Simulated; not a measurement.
A nudged elastic band was laid between two geometries of H2N + H3N (7 atoms, charge 0, multiplicity 2).

All numbers below come from UKS BLYP-D4/def2-SVP.

```json
{
 "movable images": "9",
 "climbing image": "yes",
 "spring": "5.0 eV/Å²",
 "optimiser": "quadratic models (default)",
 "start path": "through a guess of the saddle point",
 "force threshold": "0.05 eV/Å",
 "iteration limit": "60",
 "end points": "relaxed"
}
```

Image 0:

```xyz
7
Properties=species:S:1:pos:R:3
H 0.124 1.228 -1.025
N 0.068 0.246 -1.334
N -0.548 -0.544 1.164
H -0.527 -0.257 -0.631
H 1.021 -0.135 -1.239
H -0.523 0.390 1.632
H 0.386 -0.929 1.434
```

Image 10:

```xyz
7
Properties=species:S:1:pos:R:3
H -0.611 0.554 0.244
N 0.094 0.166 -1.385
N -0.490 0.250 1.241
H 0.006 -0.867 -1.525
H 1.131 0.271 -1.309
H 0.503 0.398 1.476
H -0.634 -0.771 1.258
```

What changes between the two ends?

Bonds broken: H1–N2. Bonds formed: H1–N3.  The two ends are copies of one structure, up to a mirror image or an exchange of like atoms.

What energy profile does the band end with?

The run converged. The highest image is number 5 of 0 to 10, 0.134 eV above the ends, which have the same energy within 2 meV. The profile has 3 maxima (images 2, 5, 8) with wells between them (images 4, 6): this band takes more than one step, which may be the mechanism or a detour left from its start path. A vibrational analysis at the climbing image gives one clearly imaginary mode, 1228i cm⁻¹: a first-order saddle point.

| image | path coordinate (Å) | energy (eV) | H1–N2 (Å) | H1–N3 (Å) |
| --- | --- | --- | --- | --- |
| 0 | 0.00 | 0.000 | 1.03 | 2.90 |
| 1 | 1.11 | 0.079 | 1.03 | 2.41 |
| 2 | 2.22 | 0.126 | 1.05 | 1.92 |
| 3 | 3.33 | 0.111 | 1.05 | 1.90 |
| 4 | 4.44 | 0.043 | 1.05 | 1.85 |
| 5 | 5.55 | 0.134 | 1.27 | 1.26 |
| 6 | 6.76 | 0.052 | 1.87 | 1.05 |
| 7 | 7.98 | 0.119 | 1.91 | 1.05 |
| 8 | 9.19 | 0.121 | 1.91 | 1.05 |
| 9 | 10.41 | 0.059 | 1.85 | 1.05 |
| 10 | 11.63 | 0.000 | 1.82 | 1.05 |

What is the geometry of the highest image?


```xyz
7
Properties=species:S:1:pos:R:3:forces:R:3
H 0.530 -0.290 0.029 -0.01 0.00 0.01
N 0.437 0.027 -1.193 0.02 -0.02 -0.01
N 0.116 -0.330 1.221 0.03 -0.01 0.00
H 0.266 1.051 -1.223 -0.01 0.00 0.00
H -0.459 -0.375 -1.531 -0.01 0.01 0.00
H -0.838 -0.737 1.193 -0.01 0.01 0.00
H -0.052 0.655 1.504 -0.01 0.00 0.00
```

The band took 20 iterations and of the order of 5 core-minutes.

The run took 5 min on 1 CPU thread of a shared host.
